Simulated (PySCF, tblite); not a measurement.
# C₆H₅I: geometry, vibrations, single-point energies, part 2 of 3

tblite 0.8.0 and PySCF 2.14.0. Atoms count from 0.

## (12) Harmonic vibrations with GFN2-xTB

What the job is given:

```
{"job": {"kind": "ir", "xc": "GFN2-xTB", "basis": "xTB"}, "charge": -1, "multiplicity": 2}
I      4.068730     0.058622     0.038270
C      1.239204     0.020209    -0.070785
C      0.569203    -1.185171    -0.068786
C     -0.818494    -1.211824    -0.026805
C     -1.529923    -0.024140     0.023622
C     -0.855068     1.185745     0.032825
C      0.532668     1.203244    -0.014240
H      1.122413    -2.116183    -0.104466
H     -1.350535    -2.159036    -0.035127
H     -2.614941    -0.041368     0.056983
H     -1.415527     2.115644     0.074444
H      1.057064     2.151514    -0.010045
```

The program printed:

```text
mode    cm-1     km/mol
  1     -38.4      0.27
  2      60.0      0.27
  3     119.5      0.03
  4     271.7      0.01
  5     364.5      1.76
  6     571.1     19.39
  7     575.6      0.36
  8     636.8      0.00
  9     691.3      7.69
 10     861.8      0.01
 11     870.5      0.01
 12     905.9      0.00
 13     915.7      0.09
 14     931.2     43.37
 15    1065.3     21.72
 16    1083.8     16.76
 17    1104.5      0.00
 18    1180.8      0.29
 19    1189.5      5.35
 20    1271.8      1.15
 21    1305.9      0.78
 22    1423.8      0.74
 23    1434.2     15.10
 24    1545.6     73.57
 25    1584.4      0.12
 26    2977.4     21.44
 27    2982.6    175.83
 28    3007.1    348.86
 29    3028.6    145.20
 30    3032.3      2.78
ZPE 221.498  H(298)-E 242.481  G(298)-E 131.723 kJ/mol  S 371.48 J/(mol K)
```

Which atoms move in the most intense modes:

| cm⁻¹ | km/mol | atoms |
| --- | --- | --- |
| 571 | 19.4 | C1 33 %, C4 22 %, C6 11 %, C2 10 % |
| 931 | 43.4 | C4 19 %, C1 17 %, C5 16 %, C3 16 % |
| 1065 | 21.7 | C4 17 %, C5 16 %, C3 16 %, C6 15 % |
| 1546 | 73.6 | C3 28 %, C5 28 %, C2 13 %, C6 13 % |
| 2977 | 21.4 | H10 42 %, H8 28 %, H9 22 % |
| 2983 | 175.8 | H8 52 %, H10 39 % |
| 3007 | 348.9 | H9 66 % |
| 3029 | 145.2 | H11 53 %, H7 38 % |

## (13) Single point (C₆H₅I): wB97X-D3(BJ)/ma-def2-SVP

Geometry: GFN2-xTB, that of another charge or spin state.

The job, as its differences from that of step 12:

```diff
@@ -1,2 +1,2 @@
-{"job": {"kind": "ir", "xc": "GFN2-xTB", "basis": "xTB"}, "charge": -1, "multiplicity": 2}
+{"job": {"kind": "sp", "xc": "wB97X", "basis": "ma-def2-SVP", "d3": "d3bj", "grid": 2}, "charge": 0, "multiplicity": 1}
 I      4.068730     0.058622     0.038270
```

The program printed:

```text
coarse grid: 51472 points
cycle   1  E = -527.0151887063  dE = -2.802e+01  |g| = 2.956e+00  |ddm| = 3.610e+01
cycle   2  E = -517.0041580898  dE =  1.001e+01  |g| = 4.461e+00  |ddm| = 4.409e+01
cycle   3  E = -528.1365055815  dE = -1.113e+01  |g| = 1.387e+00  |ddm| = 6.449e+01
cycle   4  E = -529.1931015004  dE = -1.057e+00  |g| = 6.450e-01  |ddm| = 8.822e+01
cycle   5  E = -529.2238229587  dE = -3.072e-02  |g| = 4.388e-01  |ddm| = 3.322e+00
cycle   6  E = -529.2945673253  dE = -7.074e-02  |g| = 1.797e-01  |ddm| = 1.737e+00
cycle   7  E = -529.3081554941  dE = -1.359e-02  |g| = 6.365e-02  |ddm| = 1.671e+00
cycle   8  E = -529.3103519983  dE = -2.197e-03  |g| = 3.570e-02  |ddm| = 1.316e+00
cycle   9  E = -529.3107385787  dE = -3.866e-04  |g| = 1.492e-02  |ddm| = 2.325e-01
cycle  10  E = -529.3108394343  dE = -1.009e-04  |g| = 2.819e-03  |ddm| = 2.253e-01
cycle  11  E = -529.3108452769  dE = -5.843e-06  |g| = 6.104e-04  |ddm| = 7.310e-02
final grid: 108152 points
cycle  12  E = -529.3108295293  dE = -2.083e-07  |g| = 3.772e-04  |ddm| = 1.037e-02
cycle  13  E = -529.3108295690  dE = -3.968e-08  |g| = 3.057e-04  |ddm| = 4.694e-03
cycle  14  E = -529.3108295968  dE = -2.781e-08  |g| = 9.109e-05  |ddm| = 1.683e-03
cycle  15  E = -529.3108296014  dE = -4.658e-09  |g| = 4.411e-05  |ddm| = 9.505e-04
converged SCF energy = -529.3108296014
```

Wall time 13 s (1 thread of Arm Neoverse V2, shared host); peak memory 0.72 GiB.

## (14) Single point (C₆H₅I− (doublet), [I-].[c]1ccccc1): wB97X-D3(BJ)/ma-def2-SVP

Geometry: GFN2-xTB.

The job, as its differences from that of step 13:

```diff
@@ -1,2 +1,2 @@
-{"job": {"kind": "sp", "xc": "wB97X", "basis": "ma-def2-SVP", "d3": "d3bj", "grid": 2}, "charge": 0, "multiplicity": 1}
+{"job": {"kind": "sp", "xc": "wB97X", "basis": "ma-def2-SVP", "d3": "d3bj", "grid": 2}, "charge": -1, "multiplicity": 2}
 I      4.068730     0.058622     0.038270
```

The program printed:

```text
final grid: 108152 points
cycle   1  E = -529.3566778171  dE = -1.359e-02  |g| = 2.620e-01  |ddm| = 5.078e+00
cycle   2  E = -529.3472019485  dE =  9.476e-03  |g| = 2.975e-01  |ddm| = 4.515e+00
cycle   3  E = -529.3966575852  dE = -4.946e-02  |g| = 2.167e-02  |ddm| = 1.706e+00
cycle   4  E = -529.3971076545  dE = -4.501e-04  |g| = 9.383e-03  |ddm| = 3.726e-01
cycle   5  E = -529.3973441115  dE = -2.365e-04  |g| = 5.069e-03  |ddm| = 3.433e-01
cycle   6  E = -529.3974193294  dE = -7.522e-05  |g| = 3.072e-03  |ddm| = 1.243e-01
cycle   7  E = -529.3974545655  dE = -3.524e-05  |g| = 1.208e-03  |ddm| = 8.654e-02
cycle   8  E = -529.3974629107  dE = -8.345e-06  |g| = 6.948e-04  |ddm| = 6.240e-02
cycle   9  E = -529.3974648180  dE = -1.907e-06  |g| = 4.623e-04  |ddm| = 2.738e-02
cycle  10  E = -529.3974661518  dE = -1.334e-06  |g| = 2.435e-04  |ddm| = 2.379e-02
cycle  11  E = -529.3974665700  dE = -4.182e-07  |g| = 8.915e-05  |ddm| = 4.612e-03
cycle  12  E = -529.3974666135  dE = -4.354e-08  |g| = 3.620e-05  |ddm| = 7.584e-03
cycle  13  E = -529.3974666178  dE = -4.336e-09  |g| = 1.941e-05  |ddm| = 3.721e-03
converged SCF energy = -529.3974666178
```

It took 25 s on 1 thread of Arm Neoverse V2, shared host; peak memory 0.72 GiB.

## (15) Single point (C6H5I): M06-2X/ma-def2-SVP

Geometry: GFN2-xTB.

What the job is given:

```
{"job": {"kind": "sp", "xc": "M06-2X", "basis": "ma-def2-SVP", "grid": 3}, "charge": 0, "multiplicity": 1}
I      3.405076     0.044585    -0.036990
C      1.285491     0.017164    -0.017558
C      0.622937    -1.196072    -0.040636
C     -0.761478    -1.208320    -0.026469
C     -1.470480    -0.019736     0.011014
C     -0.792934     1.187486     0.033030
C      0.591388     1.212270     0.019528
H      1.175960    -2.122419    -0.069398
H     -1.283692    -2.153022    -0.045135
H     -2.549734    -0.034200     0.022113
H     -1.339940     2.117812     0.062347
H      1.119803     2.153081     0.036099
```

The program printed:

```text
coarse grid: 51472 points
cycle   1  E = -525.7903259385  dE = -2.699e+01  |g| = 3.239e+00  |ddm| = 3.582e+01
cycle   2  E = -511.4010512486  dE =  1.439e+01  |g| = 4.956e+00  |ddm| = 6.761e+01
cycle   3  E = -526.4209628212  dE = -1.502e+01  |g| = 2.185e+00  |ddm| = 5.765e+01
cycle   4  E = -528.7492890859  dE = -2.328e+00  |g| = 9.294e-01  |ddm| = 1.835e+01
cycle   5  E = -528.9400005314  dE = -1.907e-01  |g| = 4.098e-01  |ddm| = 3.737e+00
cycle   6  E = -528.9849342009  dE = -4.493e-02  |g| = 1.807e-01  |ddm| = 1.978e+00
cycle   7  E = -528.9936033022  dE = -8.669e-03  |g| = 6.584e-02  |ddm| = 3.901e-01
cycle   8  E = -528.9953138365  dE = -1.711e-03  |g| = 2.265e-02  |ddm| = 3.100e-01
cycle   9  E = -528.9954387026  dE = -1.249e-04  |g| = 4.952e-03  |ddm| = 6.461e-02
cycle  10  E = -528.9954472792  dE = -8.577e-06  |g| = 1.097e-03  |ddm| = 2.402e-02
final grid: 155712 points
cycle  11  E = -528.9955423209  dE = -2.714e-06  |g| = 1.173e-03  |ddm| = 5.315e-02
cycle  12  E = -528.9955423841  dE = -6.319e-08  |g| = 1.256e-03  |ddm| = 7.121e-03
cycle  13  E = -528.9955428054  dE = -4.213e-07  |g| = 1.578e-04  |ddm| = 2.216e-03
cycle  14  E = -528.9955428110  dE = -5.648e-09  |g| = 1.202e-04  |ddm| = 1.066e-03
cycle  15  E = -528.9955428157  dE = -4.698e-09  |g| = 3.006e-05  |ddm| = 4.034e-04
converged SCF energy = -528.9955428157
```

Run time: 23 s. Hardware: 1 thread of Arm Neoverse V2, shared host; peak memory 0.64 GiB.

## (16) Single point (C6H5I+ (doublet)): M06-2X/ma-def2-SVP

Geometry: GFN2-xTB, that of another charge or spin state.

The job, as its differences from that of step 15:

```diff
@@ -1,2 +1,2 @@
-{"job": {"kind": "sp", "xc": "M06-2X", "basis": "ma-def2-SVP", "grid": 3}, "charge": 0, "multiplicity": 1}
+{"job": {"kind": "sp", "xc": "M06-2X", "basis": "ma-def2-SVP", "grid": 3}, "charge": 1, "multiplicity": 2}
 I      3.405076     0.044585    -0.036990
```

The program printed:

```text
final grid: 155712 points
cycle   1  E = -528.6540366886  dE = -1.345e-02  |g| = 1.347e-01  |ddm| = 1.040e+00
cycle   2  E = -528.6486291785  dE =  5.408e-03  |g| = 1.662e-01  |ddm| = 7.825e-01
cycle   3  E = -528.6636718662  dE = -1.504e-02  |g| = 3.336e-02  |ddm| = 3.748e-01
cycle   4  E = -528.6642716819  dE = -5.998e-04  |g| = 4.772e-03  |ddm| = 1.098e-01
cycle   5  E = -528.6643462271  dE = -7.455e-05  |g| = 4.314e-03  |ddm| = 3.199e-02
cycle   6  E = -528.6644031761  dE = -5.695e-05  |g| = 2.399e-03  |ddm| = 3.424e-02
cycle   7  E = -528.6644601671  dE = -5.699e-05  |g| = 2.155e-03  |ddm| = 4.667e-02
cycle   8  E = -528.6644792227  dE = -1.906e-05  |g| = 1.346e-03  |ddm| = 2.423e-02
cycle   9  E = -528.6645001522  dE = -2.093e-05  |g| = 8.205e-04  |ddm| = 3.938e-02
cycle  10  E = -528.6645043330  dE = -4.181e-06  |g| = 3.727e-04  |ddm| = 1.540e-02
cycle  11  E = -528.6645053532  dE = -1.020e-06  |g| = 1.165e-04  |ddm| = 8.534e-03
cycle  12  E = -528.6645054075  dE = -5.426e-08  |g| = 5.719e-05  |ddm| = 2.416e-03
cycle  13  E = -528.6645054110  dE = -3.554e-09  |g| = 2.958e-05  |ddm| = 1.662e-04
converged SCF energy = -528.6645054110
```

Wall time 56 s (1 thread of Arm Neoverse V2, shared host).

## (17) Single point (C₆H₅I): M06-2X/ma-def2-SVP

Geometry: GFN2-xTB, that of another charge or spin state.

What the job is given:

```
{"job": {"kind": "sp", "xc": "M06-2X", "basis": "ma-def2-SVP", "grid": 3}, "charge": 0, "multiplicity": 1}
I      3.392468     0.051543    -0.046221
C      1.297202     0.020048    -0.022042
C      0.622885    -1.218049    -0.044570
C     -0.752417    -1.229304    -0.030858
C     -1.467021    -0.022986     0.008245
C     -0.789442     1.204983     0.028243
C      0.585528     1.236691     0.013004
H      1.181719    -2.141447    -0.072280
H     -1.284326    -2.168945    -0.048503
H     -2.547573    -0.039981     0.026218
H     -1.349801     2.127590     0.055972
H      1.115572     2.177114     0.028684
```

The program printed:

```text
coarse grid: 51472 points
cycle   1  E = -525.6820083069  dE = -2.698e+01  |g| = 3.273e+00  |ddm| = 3.371e+01
cycle   2  E = -511.0715523544  dE =  1.461e+01  |g| = 5.025e+00  |ddm| = 5.047e+01
cycle   3  E = -526.4610760938  dE = -1.539e+01  |g| = 2.165e+00  |ddm| = 3.722e+01
cycle   4  E = -528.7473230497  dE = -2.286e+00  |g| = 9.361e-01  |ddm| = 1.651e+01
cycle   5  E = -528.9409395857  dE = -1.936e-01  |g| = 4.016e-01  |ddm| = 3.538e+00
cycle   6  E = -528.9841872104  dE = -4.325e-02  |g| = 1.803e-01  |ddm| = 1.874e+00
cycle   7  E = -528.9930671762  dE = -8.880e-03  |g| = 6.636e-02  |ddm| = 3.872e-01
cycle   8  E = -528.9948072737  dE = -1.740e-03  |g| = 2.347e-02  |ddm| = 3.038e-01
cycle   9  E = -528.9949441869  dE = -1.369e-04  |g| = 4.754e-03  |ddm| = 6.541e-02
cycle  10  E = -528.9949522720  dE = -8.085e-06  |g| = 1.372e-03  |ddm| = 2.518e-02
final grid: 155712 points
cycle  11  E = -528.9950718171  dE = -2.711e-06  |g| = 1.507e-03  |ddm| = 5.536e-02
cycle  12  E = -528.9950717599  dE =  5.723e-08  |g| = 1.766e-03  |ddm| = 7.163e-03
cycle  13  E = -528.9950725870  dE = -8.271e-07  |g| = 2.262e-04  |ddm| = 2.668e-03
cycle  14  E = -528.9950726003  dE = -1.333e-08  |g| = 1.317e-04  |ddm| = 1.207e-03
cycle  15  E = -528.9950726063  dE = -5.992e-09  |g| = 3.199e-05  |ddm| = 5.326e-04
converged SCF energy = -528.9950726063
```

Wall time 23 s (1 thread of Arm Neoverse V2, shared host).

## (18) Single point (C₆H₅I+ (doublet), I[C]1C=CC=C[CH+]1): M06-2X/ma-def2-SVP

Geometry: GFN2-xTB.

The job, as its differences from that of step 17:

```diff
@@ -1,2 +1,2 @@
-{"job": {"kind": "sp", "xc": "M06-2X", "basis": "ma-def2-SVP", "grid": 3}, "charge": 0, "multiplicity": 1}
+{"job": {"kind": "sp", "xc": "M06-2X", "basis": "ma-def2-SVP", "grid": 3}, "charge": 1, "multiplicity": 2}
 I      3.392468     0.051543    -0.046221
```

The program printed:

```text
final grid: 155712 points
cycle   1  E = -528.6570766519  dE = -1.180e-02  |g| = 1.424e-01  |ddm| = 9.555e-01
cycle   2  E = -528.6490489524  dE =  8.028e-03  |g| = 1.841e-01  |ddm| = 7.579e-01
cycle   3  E = -528.6677145150  dE = -1.867e-02  |g| = 3.173e-02  |ddm| = 4.185e-01
cycle   4  E = -528.6682415490  dE = -5.270e-04  |g| = 4.227e-03  |ddm| = 1.027e-01
cycle   5  E = -528.6682710742  dE = -2.953e-05  |g| = 3.080e-03  |ddm| = 1.989e-02
cycle   6  E = -528.6682880379  dE = -1.696e-05  |g| = 1.510e-03  |ddm| = 1.267e-02
cycle   7  E = -528.6682946990  dE = -6.661e-06  |g| = 8.327e-04  |ddm| = 1.235e-02
cycle   8  E = -528.6682973950  dE = -2.696e-06  |g| = 7.343e-04  |ddm| = 7.067e-03
cycle   9  E = -528.6682992925  dE = -1.898e-06  |g| = 4.350e-04  |ddm| = 8.893e-03
cycle  10  E = -528.6683003852  dE = -1.093e-06  |g| = 3.351e-04  |ddm| = 6.522e-03
cycle  11  E = -528.6683013899  dE = -1.005e-06  |g| = 1.818e-04  |ddm| = 9.644e-03
cycle  12  E = -528.6683016112  dE = -2.213e-07  |g| = 7.995e-05  |ddm| = 4.543e-03
cycle  13  E = -528.6683016599  dE = -4.871e-08  |g| = 2.834e-05  |ddm| = 2.458e-03
cycle  14  E = -528.6683016655  dE = -5.635e-09  |g| = 9.571e-06  |ddm| = 9.594e-04
converged SCF energy = -528.6683016655
```

It took 59 s on 1 thread of Arm Neoverse V2, shared host; peak memory 0.69 GiB.

## (19) Single point (C6H5I− (doublet)): M06-2X/ma-def2-SVP

Geometry: GFN2-xTB, that of another charge or spin state.

What the job is given:

```
{"job": {"kind": "sp", "xc": "M06-2X", "basis": "ma-def2-SVP", "grid": 3}, "charge": -1, "multiplicity": 2}
I      3.405076     0.044585    -0.036990
C      1.285491     0.017164    -0.017558
C      0.622937    -1.196072    -0.040636
C     -0.761478    -1.208320    -0.026469
C     -1.470480    -0.019736     0.011014
C     -0.792934     1.187486     0.033030
C      0.591388     1.212270     0.019528
H      1.175960    -2.122419    -0.069398
H     -1.283692    -2.153022    -0.045135
H     -2.549734    -0.034200     0.022113
H     -1.339940     2.117812     0.062347
H      1.119803     2.153081     0.036099
```

The program printed:

```text
final grid: 155712 points
cycle   1  E = -528.9307176926  dE =  1.750e-02  |g| = 2.593e-01  |ddm| = 8.644e+01
cycle   2  E = -528.8614062331  dE =  6.931e-02  |g| = 4.502e-01  |ddm| = 1.303e+02
cycle   3  E = -528.9732694368  dE = -1.119e-01  |g| = 2.870e-02  |ddm| = 4.070e+01
cycle   4  E = -528.9739191690  dE = -6.497e-04  |g| = 1.141e-02  |ddm| = 7.678e+00
cycle   5  E = -528.9740908120  dE = -1.716e-04  |g| = 4.252e-03  |ddm| = 8.795e+00
cycle   6  E = -528.9741314800  dE = -4.067e-05  |g| = 2.327e-03  |ddm| = 3.457e+00
cycle   7  E = -528.9741525507  dE = -2.107e-05  |g| = 1.070e-03  |ddm| = 3.112e+00
cycle   8  E = -528.9741602617  dE = -7.711e-06  |g| = 4.325e-04  |ddm| = 2.541e+00
cycle   9  E = -528.9741619284  dE = -1.667e-06  |g| = 2.188e-04  |ddm| = 1.301e+00
cycle  10  E = -528.9741620707  dE = -1.423e-07  |g| = 9.534e-05  |ddm| = 2.505e-01
cycle  11  E = -528.9741621063  dE = -3.558e-08  |g| = 4.340e-05  |ddm| = 5.184e-02
cycle  12  E = -528.9741621135  dE = -7.199e-09  |g| = 1.971e-05  |ddm| = 5.658e-02
converged SCF energy = -528.9741621135
```

Wall time 52 s (1 thread of Arm Neoverse V2, shared host); peak memory 0.62 GiB.

## (20) Single point (C₆H₅I): M06-2X/ma-def2-SVP

Geometry: GFN2-xTB, that of another charge or spin state.

What the job is given:

```
{"job": {"kind": "sp", "xc": "M06-2X", "basis": "ma-def2-SVP", "grid": 3}, "charge": 0, "multiplicity": 1}
I      4.068730     0.058622     0.038270
C      1.239204     0.020209    -0.070785
C      0.569203    -1.185171    -0.068786
C     -0.818494    -1.211824    -0.026805
C     -1.529923    -0.024140     0.023622
C     -0.855068     1.185745     0.032825
C      0.532668     1.203244    -0.014240
H      1.122413    -2.116183    -0.104466
H     -1.350535    -2.159036    -0.035127
H     -2.614941    -0.041368     0.056983
H     -1.415527     2.115644     0.074444
H      1.057064     2.151514    -0.010045
```

The program printed:

```text
coarse grid: 51472 points
cycle   1  E = -526.5007086614  dE = -2.789e+01  |g| = 2.936e+00  |ddm| = 4.717e+01
cycle   2  E = -512.8544544508  dE =  1.365e+01  |g| = 4.405e+00  |ddm| = 8.815e+01
cycle   3  E = -524.9709315457  dE = -1.212e+01  |g| = 2.362e+00  |ddm| = 1.126e+02
cycle   4  E = -528.7747180338  dE = -3.804e+00  |g| = 6.947e-01  |ddm| = 1.049e+02
cycle   5  E = -528.6742313791  dE =  1.005e-01  |g| = 7.798e-01  |ddm| = 5.816e+00
cycle   6  E = -528.9058947509  dE = -2.317e-01  |g| = 2.416e-01  |ddm| = 5.107e+00
cycle   7  E = -528.9211000634  dE = -1.521e-02  |g| = 1.189e-01  |ddm| = 1.270e+00
cycle   8  E = -528.9286417944  dE = -7.542e-03  |g| = 4.158e-02  |ddm| = 9.116e-01
cycle   9  E = -528.9292569953  dE = -6.152e-04  |g| = 2.402e-02  |ddm| = 2.541e-01
cycle  10  E = -528.9294166065  dE = -1.596e-04  |g| = 7.239e-03  |ddm| = 9.567e-02
cycle  11  E = -528.9294357313  dE = -1.912e-05  |g| = 2.190e-03  |ddm| = 8.398e-02
cycle  12  E = -528.9294372142  dE = -1.483e-06  |g| = 6.083e-04  |ddm| = 2.530e-02
final grid: 155712 points
cycle  13  E = -528.9295726804  dE = -2.049e-06  |g| = 9.301e-04  |ddm| = 5.756e-02
cycle  14  E = -528.9295726702  dE =  1.028e-08  |g| = 9.750e-04  |ddm| = 6.892e-03
cycle  15  E = -528.9295729177  dE = -2.475e-07  |g| = 2.202e-04  |ddm| = 3.247e-03
cycle  16  E = -528.9295729297  dE = -1.199e-08  |g| = 9.980e-05  |ddm| = 1.736e-03
cycle  17  E = -528.9295729329  dE = -3.230e-09  |g| = 2.062e-05  |ddm| = 5.672e-04
converged SCF energy = -528.9295729329
```

Run time: 24 s. Hardware: 1 thread of Arm Neoverse V2, shared host; peak memory 0.62 GiB.

## (21) Single point (C6H5I− (doublet), [I-].[c]1ccccc1): M06-2X/ma-def2-SVP

Geometry: GFN2-xTB.

The job, as its differences from that of step 20:

```diff
@@ -1,2 +1,2 @@
-{"job": {"kind": "sp", "xc": "M06-2X", "basis": "ma-def2-SVP", "grid": 3}, "charge": 0, "multiplicity": 1}
+{"job": {"kind": "sp", "xc": "M06-2X", "basis": "ma-def2-SVP", "grid": 3}, "charge": -1, "multiplicity": 2}
 I      4.068730     0.058622     0.038270
```

The program printed:

```text
final grid: 155712 points
cycle   1  E = -528.9341343197  dE =  2.627e-02  |g| = 3.551e-01  |ddm| = 8.754e+00
cycle   2  E = -528.8230911424  dE =  1.110e-01  |g| = 5.771e-01  |ddm| = 8.910e+00
cycle   3  E = -529.0125462279  dE = -1.895e-01  |g| = 3.578e-02  |ddm| = 4.013e+00
cycle   4  E = -529.0133300008  dE = -7.838e-04  |g| = 1.372e-02  |ddm| = 5.226e-01
cycle   5  E = -529.0135339387  dE = -2.039e-04  |g| = 5.951e-03  |ddm| = 3.575e-01
cycle   6  E = -529.0135917955  dE = -5.786e-05  |g| = 3.864e-03  |ddm| = 1.218e-01
cycle   7  E = -529.0136269191  dE = -3.512e-05  |g| = 1.304e-03  |ddm| = 1.134e-01
cycle   8  E = -529.0136340555  dE = -7.136e-06  |g| = 5.275e-04  |ddm| = 6.257e-02
cycle   9  E = -529.0136345958  dE = -5.404e-07  |g| = 2.499e-04  |ddm| = 1.549e-02
cycle  10  E = -529.0136347576  dE = -1.618e-07  |g| = 9.613e-05  |ddm| = 1.124e-02
cycle  11  E = -529.0136347914  dE = -3.376e-08  |g| = 4.898e-05  |ddm| = 1.617e-03
cycle  12  E = -529.0136347976  dE = -6.249e-09  |g| = 3.035e-05  |ddm| = 1.578e-03
converged SCF energy = -529.0136347976
```

Wall time 51 s (1 thread of Arm Neoverse V2, shared host); peak memory 0.62 GiB.

## (22) Single point (C6H5I): wB97X-D3(BJ)/def2-SVPD

Geometry: GFN2-xTB.

What the job is given:

```
{"job": {"kind": "sp", "xc": "wB97X", "basis": "def2-SVPD", "d3": "d3bj", "grid": 3}, "charge": 0, "multiplicity": 1}
I      3.405076     0.044585    -0.036990
C      1.285491     0.017164    -0.017558
C      0.622937    -1.196072    -0.040636
C     -0.761478    -1.208320    -0.026469
C     -1.470480    -0.019736     0.011014
C     -0.792934     1.187486     0.033030
C      0.591388     1.212270     0.019528
H      1.175960    -2.122419    -0.069398
H     -1.283692    -2.153022    -0.045135
H     -2.549734    -0.034200     0.022113
H     -1.339940     2.117812     0.062347
H      1.119803     2.153081     0.036099
```

The program printed:

```text
coarse grid: 51472 points
cycle   1  E = -526.2644310074  dE = -2.717e+01  |g| = 3.324e+00  |ddm| = 5.376e+01
cycle   2  E = -511.8213903168  dE =  1.444e+01  |g| = 5.061e+00  |ddm| = 9.858e+01
cycle   3  E = -527.3813109500  dE = -1.556e+01  |g| = 1.931e+00  |ddm| = 9.138e+01
cycle   4  E = -529.2919756743  dE = -1.911e+00  |g| = 5.847e-01  |ddm| = 1.865e+01
cycle   5  E = -529.3555768256  dE = -6.360e-02  |g| = 3.149e-01  |ddm| = 5.235e+00
cycle   6  E = -529.3836700468  dE = -2.809e-02  |g| = 1.049e-01  |ddm| = 1.168e+00
cycle   7  E = -529.3869003617  dE = -3.230e-03  |g| = 3.665e-02  |ddm| = 7.642e-01
cycle   8  E = -529.3875937754  dE = -6.934e-04  |g| = 1.094e-02  |ddm| = 3.090e-01
cycle   9  E = -529.3876343735  dE = -4.060e-05  |g| = 6.129e-03  |ddm| = 5.119e-02
cycle  10  E = -529.3876478120  dE = -1.344e-05  |g| = 1.980e-03  |ddm| = 4.076e-02
cycle  11  E = -529.3876505292  dE = -2.717e-06  |g| = 5.197e-04  |ddm| = 1.332e-02
final grid: 155712 points
cycle  12  E = -529.3876110370  dE = -2.034e-07  |g| = 4.497e-04  |ddm| = 7.707e-03
cycle  13  E = -529.3876110760  dE = -3.901e-08  |g| = 4.028e-04  |ddm| = 5.944e-03
cycle  14  E = -529.3876111255  dE = -4.944e-08  |g| = 9.865e-05  |ddm| = 1.809e-03
cycle  15  E = -529.3876111337  dE = -8.230e-09  |g| = 5.382e-05  |ddm| = 8.671e-04
converged SCF energy = -529.3876111337
```

It took 21 s on 1 thread of Arm Neoverse V2, shared host; peak memory 0.79 GiB.

(Continued in part 3 of 3.)
